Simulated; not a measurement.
System: cyclopropyl anion, C3H5, SMILES [CH-]1CC1 (charge -1, singlet). 
Geometry from a B3LYP-D3(BJ)/def2-TZVP optimisation:
```
C
H 1 1.0948
H 1 1.0985 2 110.92
C 1 1.5089 2 119.24 3 -137.35
H 4 1.0948 1 119.24 2 0.00
H 4 1.0985 5 110.92 1 -137.35
C 1 1.5250 2 119.21 3 152.32
H 7 1.1025 1 109.10 2 -149.63
```
Charge -1, spin multiplicity 1.

**Question.** Give the harmonic wavenumbers at B3LYP-D3(BJ)/def2-TZVP (finite differences of forces, unscaled).

**Answer.** 710, 743, 794, 852, 897, 1002, 1010, 1108, 1113, 1196, 1202, 1472, 1489, 2883, 2930, 2952, 2967, 2979 cm⁻¹. Zero-point energy 40.5 kcal/mol.

**Question.** From these and the geometry, give the ideal-gas thermochemistry at 298.15 K and 1 atm (rigid rotor, harmonic oscillator).

**Answer.** Point group Cs, rotational symmetry number 1. Rotational constants 22.33, 20.86, 13.14 GHz. S(trans) 37.07, S(rot) 21.49, S(vib) 1.49, S(elec, spin only) 0.00, S 60.0 cal/(mol K). H(298) - H(0) 2.73 kcal/mol; G - E(el) 25.3 kcal/mol.
